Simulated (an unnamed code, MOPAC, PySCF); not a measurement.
Pair of molecules: CH4 (SMILES C) (first 5 atoms) with CH4 (SMILES C); geometry from B3LYP-D3(BJ)/def2-TZVP, rigid monomers moved along the line of their centres of mass till C1···C6 is 3.31 Å.
(charge 0, multiplicity 1):
```xyz
10

C      0.042    -0.112     0.065
H     -0.064    -1.093     0.525
H      0.079    -0.219    -1.018
H     -0.807     0.511     0.341
H      0.962     0.354     0.416
C     -0.034     0.090     3.368
H     -0.250     1.053     2.909
H     -0.785    -0.635     3.058
H      0.950    -0.250     3.049
H     -0.050     0.191     4.452
```

Interaction energies are E(AB) − E(A) − E(B) at the monomers' geometry in the complex; basis-set methods are counterpoise corrected. Rows marked so take none.

Cores are frozen in the correlated methods. CBS(a, b) extrapolates the correlation energy as X⁻³ and adds the Hartree–Fock energy of set b. Rows in 3-21G, 6-31G* carry no dispersion term and start afresh at each structure (6-31G* with six Cartesian d functions). MP2/6-31G* freezes PySCF's default core. The state that PM6, PM7 reach isn't checked; PM7 holds dispersion and hydrogen-bond terms.

Codes used: the unnamed code with Gaussian orbitals; MOPAC for PM6, PM7 (differences of heats of formation); PySCF for 3-21G rows, 6-31G* rows.

The comparison value is -0.22 kcal/mol (MP2/CBS(aug-cc-pVDZ, aug-cc-pVTZ) + ΔCCSD(T)/aug-cc-pVDZ). It is a level with limits of its own, not the exact answer.

Order these levels by how close they come to the comparison value for the interaction energy, closest first: SCS-MP2/aug-cc-pVDZ, HF/3-21G (no counterpoise), PM7, MP2/6-31G*, PM6. Give each level's value less the comparison value.

PM7 (0.03 kcal/mol), PM6 (0.29 kcal/mol), SCS-MP2/aug-cc-pVDZ (0.65 kcal/mol), MP2/6-31G* (1.21 kcal/mol), HF/3-21G (no counterpoise) (1.46 kcal/mol)
